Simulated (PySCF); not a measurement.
## How the smallest direct gap on the k points sampled of diamond-structure Si moves with the method

No measured value is used here.

```json
[
 {"level (code)": "PBE (PySCF)", "value (eV)": "2.56 ± 0.02"},
 {"level (code)": "PBE0 (PySCF)", "value (eV)": "4.09 ± 0.04"},
 {"level (code)": "Hartree–Fock (PySCF)", "value (eV)": "9.41 ± 0.2"},
 {"level (code)": "evGW@PBE (PySCF)", "value (eV)": "3.48 ± 0.05"},
 {"level (code)": "G0W0@Hartree–Fock (PySCF)", "value (eV)": "4.88 ± 0.07"},
 {"level (code)": "G0W0@PBE (PySCF)", "value (eV)": "3.28 ± 0.03"},
 {"level (code)": "G0W0@PBE0 (PySCF)", "value (eV)": "3.75 ± 0.03"}
]
```

At these levels the smallest gap is indirect and lower: PBE 0.57, PBE0 1.93, Hartree–Fock 6.76, evGW@PBE 1.41, G0W0@Hartree–Fock 2.48, G0W0@PBE 1.24, G0W0@PBE0 1.60 eV. Computed values are for a static lattice.  A ± on a computed value is a rough bar: the spread of its extrapolation, a floor set from checks against published values, or a statistical error. Values are at the measured cell.
